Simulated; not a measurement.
A made-up structure of C2H3S2 (charge +1), closed shell:

| atom | x (Å) | y (Å) | z (Å) |
| --- | --- | --- | --- |
| S1 | -1.7432 | 0.8490 | -0.5510 |
| C2 | -0.3168 | 0.3802 | 0.2832 |
| C3 | 0.4715 | -0.6208 | 0.0118 |
| S4 | 1.2980 | -1.9588 | -0.1203 |
| H5 | -1.9842 | 1.9152 | 0.2309 |
| H6 | 0.0062 | 0.9855 | 1.1347 |
| H7 | 0.9458 | 0.3193 | 0.1329 |

It is relaxed with PBE-D4/def2-SVP and then PBE0-D4/def2-TZVP. Atoms count as bonded within 1.22 times the sum of their covalent radii (H–H: 0.88 Å). The end point is not checked to be a true minimum.

Task: Does its bonding change? (A judgement: the text doesn't fix the answer.)

Result: Computed: Yes. Formed: none; broken: C2–H7.

Where it ends: The first stage lowers the energy by 2.12 eV in 19 steps. It ends as C₂H₃S₂ ([S][CH][CH][SH]), total charge +1:
```xyz
7
angstrom
S -1.7889 0.3888 -0.2626
C -0.2694 0.6094 0.3208
C 0.7822 -0.3601 0.1156
S 0.5431 -1.7364 -0.6921
H -2.2905 1.5508 0.2155
H -0.0483 1.5168 0.8802
H 1.7492 -0.0997 0.5447
```

Labels in which every atom is bracketed show which atoms are joined, not bond orders.

For scale, one of the runs: PBE0-D4/def2-TZVP relaxation, 154 basis functions, launched by `dft run in.yaml --threads 2 --pin off --events-out ev --progress --plain --max-ram 4352MiB`. Hardware: 2 CPU threads of an Arm Neoverse V2, shared host. Wall time about 27 s.
